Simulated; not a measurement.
Born–Oppenheimer molecular dynamics of C3H6FN (11 atoms, charge 0, multiplicity 1). It starts at the highest image of a converged band. Of that band: Neighbouring images differ by up to 2.6 eV, so the band resolves the path poorly. A vibrational analysis at the climbing image gives one clearly imaginary mode, 2061i cm⁻¹: a first-order saddle point.

These are results of RKS B3LYP-D4/6-31G, not measurements.

```json
{
  "ensemble": "NVE (velocity Verlet)",
  "time step": "0.5 fs",
  "steps asked": "200",
  "starting velocities drawn for": "300 K",
  "seed": "3356"
}
```

Frames 0.5 fs apart, positions in Å, forces in eV/Å.

Velocities at 60 fs (Å/ps):

```
C -8.41 7.07 5.28
C -12.76 -3.94 -6.05
C 11.19 7.93 3.08
N -13.34 -5.99 -3.00
F 20.86 0.41 2.02
H 20.66 -29.20 49.38
H 27.36 -28.12 -40.36
H 3.05 20.03 57.81
H -101.82 38.13 -40.19
H -16.98 -30.79 -31.35
H -21.19 -26.38 -19.21
```

```xyz
11
Properties=species:S:1:pos:R:3:forces:R:3 time_fs=60 energy_less_start_eV=-2.056 T=2059
C -0.325 0.656 1.179 0.96 -0.88 1.18
C -0.028 0.643 -0.332 -1.86 0.94 1.30
C 0.568 -0.507 -0.932 1.78 -1.56 1.28
N 0.060 -1.617 -1.236 0.59 -0.36 -1.52
F 1.995 -0.226 -0.723 0.23 -1.12 -0.95
H -0.191 1.653 1.630 -0.46 0.04 -0.48
H 0.504 0.090 1.696 -0.83 0.10 -0.42
H -1.303 0.230 1.508 0.65 0.20 -0.49
H -0.796 0.960 -0.934 -3.84 -0.38 -1.06
H 0.430 1.533 -0.581 3.10 1.73 0.04
H 0.578 -2.413 -1.704 -0.33 1.29 1.12
11
Properties=species:S:1:pos:R:3:forces:R:3 time_fs=60.5 energy_less_start_eV=-2.121 T=2116
C -0.329 0.659 1.182 1.33 -1.25 1.20
C -0.035 0.642 -0.334 -3.56 1.47 0.39
C 0.574 -0.503 -0.930 1.36 -2.36 0.97
N 0.054 -1.620 -1.237 1.00 0.13 -1.41
F 2.006 -0.225 -0.722 -0.05 -1.07 -0.93
H -0.181 1.638 1.654 -0.39 0.26 -0.52
H 0.517 0.076 1.675 -1.06 0.24 -0.42
H -1.300 0.240 1.537 0.63 0.13 -0.62
H -0.852 0.978 -0.955 -1.98 -1.06 0.10
H 0.425 1.519 -0.597 3.08 2.02 0.00
H 0.567 -2.425 -1.713 -0.37 1.49 1.22
11
Properties=species:S:1:pos:R:3:forces:R:3 time_fs=61 energy_less_start_eV=-2.105 T=2104
C -0.333 0.662 1.185 1.65 -1.54 1.17
C -0.042 0.640 -0.337 -4.65 2.08 -0.27
C 0.580 -0.499 -0.928 0.93 -3.07 0.70
N 0.048 -1.623 -1.239 1.34 0.66 -1.24
F 2.016 -0.225 -0.722 -0.31 -1.02 -0.90
H -0.173 1.624 1.677 -0.31 0.47 -0.56
H 0.527 0.063 1.654 -1.25 0.35 -0.38
H -1.297 0.251 1.563 0.57 0.05 -0.72
H -0.912 0.994 -0.976 -0.47 -1.52 0.93
H 0.428 1.511 -0.613 2.83 1.99 0.03
H 0.555 -2.433 -1.718 -0.34 1.56 1.26
11
Properties=species:S:1:pos:R:3:forces:R:3 time_fs=61.5 energy_less_start_eV=-2.033 T=2044
C -0.336 0.665 1.188 1.94 -1.76 1.08
C -0.050 0.639 -0.340 -5.15 2.75 -0.73
C 0.586 -0.497 -0.926 0.50 -3.66 0.47
N 0.041 -1.626 -1.241 1.61 1.22 -1.03
F 2.027 -0.226 -0.721 -0.56 -0.98 -0.88
H -0.165 1.612 1.699 -0.23 0.63 -0.60
H 0.534 0.050 1.631 -1.37 0.43 -0.30
H -1.291 0.261 1.589 0.47 -0.05 -0.81
H -0.973 1.007 -0.995 0.68 -1.79 1.45
H 0.437 1.507 -0.628 2.38 1.68 0.13
H 0.542 -2.437 -1.720 -0.26 1.51 1.22
11
Properties=species:S:1:pos:R:3:forces:R:3 time_fs=62 energy_less_start_eV=-1.928 T=1955
C -0.340 0.668 1.192 2.19 -1.88 0.95
C -0.059 0.638 -0.343 -5.20 3.42 -1.07
C 0.593 -0.495 -0.924 0.07 -4.12 0.29
N 0.035 -1.628 -1.243 1.80 1.82 -0.77
F 2.037 -0.226 -0.720 -0.80 -0.95 -0.86
H -0.157 1.600 1.719 -0.15 0.76 -0.64
H 0.538 0.039 1.608 -1.44 0.49 -0.19
H -1.285 0.272 1.612 0.34 -0.16 -0.87
H -1.033 1.015 -1.011 1.53 -1.92 1.76
H 0.452 1.507 -0.643 1.79 1.19 0.29
H 0.529 -2.438 -1.720 -0.13 1.35 1.11
11
Properties=species:S:1:pos:R:3:forces:R:3 time_fs=62.5 energy_less_start_eV=-1.807 T=1852
C -0.342 0.670 1.196 2.39 -1.92 0.79
C -0.070 0.638 -0.346 -4.92 4.01 -1.32
C 0.599 -0.494 -0.922 -0.34 -4.44 0.15
N 0.030 -1.631 -1.246 1.92 2.44 -0.47
F 2.047 -0.226 -0.720 -1.02 -0.92 -0.83
H -0.150 1.591 1.737 -0.08 0.84 -0.68
H 0.538 0.028 1.584 -1.44 0.51 -0.06
H -1.278 0.282 1.633 0.18 -0.26 -0.90
H -1.089 1.018 -1.022 2.16 -1.96 1.91
H 0.472 1.511 -0.658 1.12 0.63 0.48
H 0.515 -2.436 -1.716 0.05 1.08 0.94
11
Properties=species:S:1:pos:R:3:forces:R:3 time_fs=63 energy_less_start_eV=-1.678 T=1742
C -0.344 0.672 1.199 2.54 -1.87 0.61
C -0.081 0.639 -0.350 -4.46 4.45 -1.51
C 0.605 -0.493 -0.920 -0.75 -4.63 0.06
N 0.024 -1.633 -1.248 1.97 3.09 -0.14
F 2.057 -0.227 -0.719 -1.23 -0.90 -0.81
H -0.143 1.583 1.754 -0.03 0.86 -0.74
H 0.535 0.019 1.560 -1.39 0.50 0.09
H -1.271 0.292 1.652 0.00 -0.37 -0.92
H -1.140 1.017 -1.028 2.61 -1.93 1.97
H 0.494 1.515 -0.671 0.46 0.09 0.67
H 0.502 -2.431 -1.711 0.28 0.70 0.72
11
Properties=species:S:1:pos:R:3:forces:R:3 time_fs=63.5 energy_less_start_eV=-1.552 T=1634
C -0.346 0.673 1.203 2.63 -1.74 0.42
C -0.093 0.641 -0.354 -3.91 4.71 -1.64
C 0.612 -0.494 -0.918 -1.15 -4.68 0.01
N 0.019 -1.634 -1.251 1.95 3.74 0.22
F 2.067 -0.227 -0.719 -1.43 -0.89 -0.79
H -0.136 1.578 1.770 0.02 0.84 -0.81
H 0.529 0.011 1.536 -1.27 0.46 0.26
H -1.263 0.300 1.669 -0.18 -0.46 -0.92
H -1.184 1.012 -1.030 2.95 -1.86 1.97
H 0.517 1.520 -0.683 -0.15 -0.35 0.83
H 0.489 -2.424 -1.704 0.54 0.24 0.45
11
Properties=species:S:1:pos:R:3:forces:R:3 time_fs=64 energy_less_start_eV=-1.437 T=1536
C -0.347 0.674 1.207 2.65 -1.54 0.22
C -0.106 0.644 -0.358 -3.33 4.79 -1.71
C 0.617 -0.496 -0.916 -1.54 -4.61 -0.01
N 0.015 -1.635 -1.253 1.90 4.36 0.58
F 2.077 -0.228 -0.719 -1.62 -0.89 -0.76
H -0.129 1.575 1.783 0.06 0.78 -0.88
H 0.520 0.004 1.513 -1.09 0.37 0.43
H -1.256 0.308 1.683 -0.35 -0.53 -0.90
H -1.222 1.001 -1.028 3.20 -1.77 1.93
H 0.539 1.524 -0.693 -0.69 -0.68 0.95
H 0.477 -2.416 -1.695 0.82 -0.27 0.15
11
Properties=species:S:1:pos:R:3:forces:R:3 time_fs=64.5 energy_less_start_eV=-1.347 T=1459
C -0.348 0.675 1.211 2.58 -1.28 0.01
C -0.120 0.647 -0.362 -2.75 4.70 -1.73
C 0.623 -0.498 -0.913 -1.89 -4.44 0.00
N 0.011 -1.635 -1.256 1.83 4.89 0.90
F 2.087 -0.229 -0.719 -1.79 -0.90 -0.74
H -0.122 1.573 1.794 0.08 0.69 -0.94
H 0.508 -0.001 1.491 -0.86 0.25 0.61
H -1.250 0.314 1.696 -0.51 -0.58 -0.88
H -1.252 0.987 -1.020 3.39 -1.66 1.86
H 0.561 1.526 -0.701 -1.15 -0.90 1.02
H 0.468 -2.410 -1.687 1.08 -0.76 -0.12
11
Properties=species:S:1:pos:R:3:forces:R:3 time_fs=65 energy_less_start_eV=-1.296 T=1416
C -0.348 0.675 1.215 2.43 -0.98 -0.19
C -0.134 0.652 -0.367 -2.21 4.48 -1.69
C 0.628 -0.502 -0.911 -2.22 -4.17 0.03
N 0.006 -1.634 -1.258 1.79 5.25 1.14
F 2.096 -0.230 -0.719 -1.95 -0.91 -0.72
H -0.114 1.573 1.803 0.09 0.57 -1.00
H 0.494 -0.007 1.471 -0.57 0.09 0.79
H -1.245 0.319 1.706 -0.63 -0.61 -0.85
H -1.274 0.968 -1.008 3.53 -1.54 1.78
H 0.579 1.527 -0.706 -1.52 -1.02 1.05
H 0.461 -2.405 -1.678 1.27 -1.16 -0.34
11
Properties=species:S:1:pos:R:3:forces:R:3 time_fs=65.5 energy_less_start_eV=-1.294 T=1415
C -0.348 0.675 1.219 2.19 -0.65 -0.39
C -0.149 0.657 -0.372 -1.67 4.13 -1.59
C 0.633 -0.506 -0.909 -2.51 -3.81 0.08
N 0.003 -1.632 -1.260 1.81 5.37 1.26
F 2.105 -0.231 -0.719 -2.11 -0.92 -0.69
H -0.107 1.575 1.809 0.09 0.44 -1.05
H 0.478 -0.012 1.452 -0.24 -0.11 0.95
H -1.241 0.323 1.714 -0.71 -0.60 -0.83
H -1.287 0.946 -0.992 3.62 -1.40 1.67
H 0.594 1.524 -0.708 -1.82 -1.05 1.05
H 0.457 -2.403 -1.671 1.36 -1.39 -0.45
```

Of the whole run (100 fs, mean temperature of the second half 1491 K): The conserved energy stayed within 1.1 meV per atom of its start (net change 0.24 meV per atom), so the integration is sound. The kinetic energy rose, since the run started high on the potential surface and went downhill. A run of 0.1 ps of so small a system gives no equilibrium averages. The orbitals stay closed-shell, which can raise the energy where a bond breaks towards radicals; this wasn't checked here. Limits of this set-up: no polarisation functions.

The run took 6.9 min on 1 thread of Arm Neoverse V2, with other jobs on the host, peak memory 0.12 GiB.
